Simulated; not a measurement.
C4H3Cl, SMILES ClC1=CC=C1: vertical energies of changing the electron count, run with the DFT code, driven from Python.

`ip_c4h3cl.py`
```python
import dft
from rdkit import Chem
from rdkit.Chem import AllChem

config = {
    'basis': 'def2-SVPD',
    'method': 'MP2',
}


def energy(molecule, charge=0, unpaired=0):
    calc = (
        molecule.calculation()
        .basis(gaussian=config['basis'])
        .correlation(config['method'])
        .accuracy('medium')
        .scf(lower_state_search='light')
    )
    if charge:
        calc = calc.charge(charge)
    if unpaired:
        calc = calc.spin('collinear', total=unpaired)
    return calc.run(threads=1).report['free_energy_ev']


def main() -> None:
    rd = Chem.AddHs(Chem.MolFromSmiles('ClC1=CC=C1'))
    AllChem.EmbedMolecule(rd, randomSeed=104)
    AllChem.UFFOptimizeMolecule(rd)
    system = dft.Crystal.molecule()
    for atom, xyz in zip(rd.GetAtoms(), rd.GetConformer().GetPositions()):
        system = system.atom(atom.GetSymbol(), xyz.round(5).tolist())

    parent = energy(system, 0, 0)
    cation = energy(system, 1, 1)
    print(f'E(N)   = {parent:.5f} eV')
    print(f'E(N-1) = {cation:.5f} eV  (1 unpaired)')
    print(f'vertical ionisation energy {cation - parent:.3f} eV')
    anion = energy(system, -1, 1)
    print(f'E(N+1) = {anion:.5f} eV  (1 unpaired)')
    print(f'vertical electron affinity {parent - anion:.3f} eV' + ('' if anion < parent else ' (unbound in this basis)'))
    print(f'fundamental gap IP - EA = {cation + anion - 2 * parent:.3f} eV')


if __name__ == '__main__':
    main()
```

What does it cost to change the electron count at this fixed geometry?

At this unrelaxed geometry removing an electron costs 7.91 eV and an added one is unbound in this basis (by 0.15 eV).

The run itself:

```console
$ python ip_c4h3cl.py
E(N)   = -16680.05637 eV
E(N-1) = -16672.14557 eV  (1 unpaired)
vertical ionisation energy 7.911 eV
E(N+1) = -16679.91062 eV  (1 unpaired)
vertical electron affinity -0.146 eV (unbound in this basis)
fundamental gap IP - EA = 8.057 eV
```

These settings explore the input space; basis and method may be short of convergence. The geometry is a force-field or estimated start, not a minimum of this method, and the basis set is short of its limit. All parts are taken at fixed geometry, without zero-point energy. At an unrelaxed start these energies can be a whole eV from those at the minimum, and a small affinity can change sign. A negative electron affinity means that the anion is unbound here; its size hangs on the basis and tends to about zero as the basis grows, and so does its part in any gap built on it. Timing: 30 s on 1 thread of Arm Neoverse V2, with other jobs on the host, peak memory 0.53 GiB.

(Lines on the test bed's own set-up are left out of the output.)
